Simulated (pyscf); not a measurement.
Four-centre exchange: H₃C–InH–CH₃ + hydrogen (H₂) → H₃C–InH–CH₃ + hydrogen (H₂)

Gas phase, singlet surface, charge 0. Bonds broken: In2–H7, H11–H12. Bonds formed: In2–H11, H7–H12. Optimised with ωB97X-D3(BJ)/def2-SVP in PySCF.

Transition state (Å):

```xyz
12

C     -2.2086     1.7831    -0.1359
In    -0.7640     0.2673     0.2858
C     -0.0807    -1.6925    -0.2188
H     -2.1203     2.1215    -1.1783
H     -3.2274     1.4025     0.0263
H     -2.0371     2.6387     0.5324
H      0.8954     1.2723     0.7772
H      0.7889    -1.9417     0.4055
H      0.2150    -1.7384    -1.2769
H     -0.8718    -2.4353    -0.0411
H     -0.4067     0.4389     2.2475
H      0.3814     0.9355     1.6790
```

One imaginary mode, 1587i cm⁻¹; descent along it reached the two sides named.

```csv
bond,change,reactant side (Å),saddle,product side
In2–H7,breaks,1.740,2.001,2.7
H11–H12,breaks,0.763,1.091,2.9
In2–H11,forms,2.7,2.001,1.740
H7–H12,forms,2.9,1.091,0.763
```

Electronic energies relative to the separated reactants (kcal/mol):

| level | barrier | reaction energy | reverse barrier |
|---|---|---|---|
| ωB97X-D3(BJ)/def2-TZVP | 30.7 | 0.0 | 30.7 |
| PBE/def2-TZVP | 24.9 | 0.0 | 24.9 |
| r²SCAN/def2-TZVP | 25.9 | 0.0 | 25.9 |
| B3LYP-D3(BJ)/def2-TZVP | 29.3 | 0.0 | 29.3 |
| PBE0-D3(BJ)/def2-TZVP | 26.7 | 0.0 | 26.7 |
| M06-2X/def2-TZVP | 30.8 | 0.0 | 30.8 |
| ωB97M-D3(BJ)/def2-TZVP | 31.3 | 0.0 | 31.3 |
| HF/def2-TZVP | 43.3 | 0.0 | 43.3 |

With ωB97M-D3(BJ)/def2-TZVP energies and thermal terms (ideal gas, 1 atm, RRHO with modes under 100 cm⁻¹ raised to 100, one conformer, R ln 2 for chiral ones without a mode under 150 cm⁻¹), in kcal/mol:

```tsv
T (K)	ΔH‡	ΔG‡	ΔH	ΔG
298	31.7	40.7	0.0	0.0
600	30.7	50.3	0.0	0.0
900	30.6	60.1	0.0	0.0
1200	30.8	69.9	0.0	0.0
```

At the saddle there is also a short H–In contact that neither side keeps. This is the saddle that the search found; another between the same sides may lie lower. Elements past Kr carry the def2 core potentials, without spin-orbit coupling.
